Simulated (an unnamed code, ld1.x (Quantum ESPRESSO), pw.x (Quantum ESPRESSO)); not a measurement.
# From atom to crystal: ultrasoft potential for B (Z = 5)

boron, ultrasoft, made with ld1.x (Quantum ESPRESSO) 7.5 (LDA (PW92), scalar-relativistic). Core [He], reference 2s2 2p0 (charge +1). Waves: 2s (bound): rcut 1.00, rcutus 1.15 bohr; 2s channel at -0.85 Ry: rcut 1.00, rcutus 1.15 bohr; 2p (bound, empty): rcut 3.25, rcutus 3.75 bohr; 2p channel at 2.55 Ry: rcut 3.25, rcutus 3.75 bohr; 3d channel at 0.25 Ry: rcut 3.25, rcutus 3.85 bohr. Local part: all-electron potential smoothed inside 3.65 bohr (lloc = -1). Core correction: none. Augmentation charge: PSQ, radius 1.05 bohr.

Crystal test: fcc B in pw.x 7.5, no spin, 18³ k-points, Fermi–Dirac smearing 0.01 Ry, cutoffs 40/520 Ry. The reference is all-electron LAPW (unnamed code) with the same functional, mesh and smearing; V0 and B0 come from Birch–Murnaghan fits to the pressures at five volumes. Errors are pseudo minus all-electron; Δ is the rms difference of the E(V) curves that follow from these fits, minima aligned, over ±6 % about the mean V0. Mesh and smearing are coarse, so the numbers serve the comparison and aren't converged zero-temperature values; the lattice is a test structure that the element need not adopt.

| V (Å³/atom) | P all-electron (GPa) | P pseudo (GPa) |
| --- | --- | --- |
| 5.426 | 15.46 | 3142.29 |
| 5.569 | 6.88 | 2854.35 |
| 5.712 | -0.74 | 2595.22 |
| 5.855 | -7.51 | 2362.48 |
| 5.998 | -13.52 | 2153.71 |

All-electron: a0 = 2.835 Å (V0 = 5.70 Å³/atom), B0 = 289.8 GPa.

Pseudopotential: converged, but broken (pressure over 100 GPa off). The pressure does not cross zero within the volumes sampled, so no fit is given. The largest radius (3.85 bohr) exceeds half the bond length (1.90 bohr), so the spheres overlap, which is one possible source of error among others. A pressure error of this size marks a broken potential; the numbers have no physical meaning.

At the middle volume, how do free energy and pressure move when the wave cutoff is lowered (ecutrho held at 520 Ry)?

```csv
cutoff (Ry),shift of F (meV/atom),shift of P (GPa)
18,+283.4,-33.56
24,+27.3,-2.47
32,+1.4,-0.44
```

Input at the middle volume:

```
&control
  calculation='scf', prefix='x', pseudo_dir='./', outdir='./tmp', tstress=.true., disk_io='none'
/
&system
  ibrav=0, nat=1, ntyp=1, ecutwfc=40, ecutrho=520, nbnd=8,
  occupations='smearing', smearing='fd', degauss=0.01
/
&electrons
  conv_thr=1e-09, mixing_beta=0.4, electron_maxstep=70
/
ATOMIC_SPECIES
B 1.0 B.UPF
CELL_PARAMETERS angstrom
  0.00000000 1.41879419 1.41879419
  1.41879419 0.00000000 1.41879419
  1.41879419 1.41879419 0.00000000
ATOMIC_POSITIONS crystal
B 0.0000 0.0000 0.0000
K_POINTS automatic
18 18 18 0 0 0
```

```bash
pw.x < B.scf.in > B.scf.out
```

Lines of the output:

```
Message from routine setup:
     using ibrav=0 with symmetry is DISCOURAGED, use correct ibrav instead
     lattice parameter (alat)  =       3.7917  a.u.
     unit-cell volume          =      38.5465 (a.u.)^3
     number of electrons       =         3.00
     number of Kohn-Sham states=            8
     kinetic-energy cutoff     =      40.0000  Ry
     charge density cutoff     =     520.0000  Ry
     scf convergence threshold =      1.0E-09
     Exchange-correlation= PW
     number of k points=   195  Fermi-Dirac smearing, width (Ry)=  0.0100
     iteration #  1     ecut=    40.00 Ry     beta= 0.40
     total energy              =      -2.72898120 Ry
     estimated scf accuracy    <       0.04990486 Ry
     iteration #  2     ecut=    40.00 Ry     beta= 0.40
     total energy              =      -2.72450267 Ry
     estimated scf accuracy    <       0.01591041 Ry
     iteration #  3     ecut=    40.00 Ry     beta= 0.40
     total energy              =      -2.72585661 Ry
     estimated scf accuracy    <       0.00001313 Ry
     iteration #  4     ecut=    40.00 Ry     beta= 0.40
     c_bands:  1 eigenvalues not converged
     c_bands:  1 eigenvalues not converged
     c_bands:  5 eigenvalues not converged
     c_bands:  5 eigenvalues not converged
     c_bands:  5 eigenvalues not converged
     c_bands:  5 eigenvalues not converged
     c_bands:  1 eigenvalues not converged
     c_bands:  5 eigenvalues not converged
     [... 36 repeated lines left out ...]
     total energy              =      -2.72649374 Ry
     estimated scf accuracy    <       0.00001030 Ry
     iteration #  5     ecut=    40.00 Ry     beta= 0.40
     [... 1 repeated lines left out ...]
     total energy              =      -2.72649555 Ry
     estimated scf accuracy    <       0.00000006 Ry
     iteration #  6     ecut=    40.00 Ry     beta= 0.40
     total energy              =      -2.72649626 Ry
     estimated scf accuracy    <       0.00000016 Ry
     iteration #  7     ecut=    40.00 Ry     beta= 0.40
     the Fermi energy is    26.3079 ev
!    total energy              =      -2.72649627 Ry
     estimated scf accuracy    <          3.6E-10 Ry
     smearing contrib. (-TS)   =      -0.00062414 Ry
     The total energy is F=E-TS. E is the sum of the following terms:
     one-electron contribution =       7.12671407 Ry
     hartree contribution      =       0.12506432 Ry
     xc contribution           =      -2.28243973 Ry
     ewald contribution        =      -7.69521079 Ry
     convergence has been achieved in   7 iterations
          total   stress  (Ry/bohr**3)                   (kbar)     P=    25952.18
     Message from routine punch:
     Nothing written, as per user request (disk_io='none')
```

The run at the middle volume (195 k-points, 7 iterations) took about 3.6 s on one core of a shared host (Neoverse-V2, 96 threads, 742 GiB, load 60).
